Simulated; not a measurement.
Two structures of C₃H₇Cl, closed shell, reached by relaxing down either side of one saddle point (PBE0-D4/def2-TZVP). Energies are electronic, without zero-point energy. Program: an electronic-structure code. Basis: def2-TZVPP and def2-QZVPP. Cores are frozen in the correlated methods. Extrapolation: Hartree–Fock as exp(−7.88 √X), correlation as X^−2.97. First:

Cl1  (-0.204, -2.043, -0.647)
C2  (-0.039, -0.252, -0.502)
H3  (-0.043, 0.102, -1.534)
C4  (-1.233, 0.298, 0.243)
C5  (1.280, 0.074, 0.158)
H6  (2.116, -0.345, -0.401)
H7  (1.405, 1.160, 0.208)
H8  (1.309, -0.323, 1.175)
H9  (-2.166, 0.035, -0.256)
H10  (-1.162, 1.388, 0.294)
H11  (-1.264, -0.093, 1.262)
(Å)

Second:

```
atom    x (Å)    y (Å)    z (Å)
 Cl1   0.2987  -2.9644   0.3331
  C2   0.1042   0.4716  -0.5488
  H3   0.0816   0.3854  -1.6337
  C4  -1.2146   0.5958   0.1293
  C5   1.2829   0.4500   0.0662
  H6   2.2100   0.3595  -0.4879
  H7   1.3589   0.5395   1.1459
  H8   0.5825  -1.7195   0.1058
  H9  -1.8450  -0.2723  -0.0873
 H10  -1.7547   1.4750  -0.2344
 H11  -1.1043   0.6794   1.2117
```

Question: Which bonds change from the first to the second?

Answer: C₃H₇Cl (CC(C)Cl) → C₃H₆ (C=CC) + HCl; bonds formed: Cl1–H8; bonds broken: Cl1–C2, C5–H8.

Question: Give the saddle point's structure and its height above each. (To be estimated.)

Answer: Computed: 2.480 eV above the first and 1.687 eV above the second (CCSD(T) at an estimated basis limit (MP2 extrapolated from triple and quadruple zeta, plus CCSD(T) − MP2 in triple zeta)).
```csv
atom,x (Å),y (Å),z (Å)
Cl1,0.0301,-2.4525,-0.0568
C2,0.0346,0.1310,-0.5018
H3,0.0082,-0.1513,-1.5489
C4,-1.2369,0.4807,0.1422
C5,1.2747,0.2173,0.1361
H6,2.1689,0.2679,-0.4757
H7,1.3154,0.6833,1.1155
H8,1.0717,-1.0010,0.3024
H9,-2.0664,-0.1101,-0.2384
H10,-1.4240,1.5382,-0.1016
H11,-1.1762,0.3964,1.2270
```

No T1 diagnostic of these runs exceeds 0.023.

For scale, one of the runs: CCSD(T)/def2-TZVPP, 233 basis functions, launched by `dft run in.yaml --threads 4 --pin off --events-out ev --progress --plain --max-ram 9574MiB`. Hardware: 4 CPU threads of a Oxide Virtual Turin-like, shared host. Wall time 49 s; peak host memory 4.2 GiB.
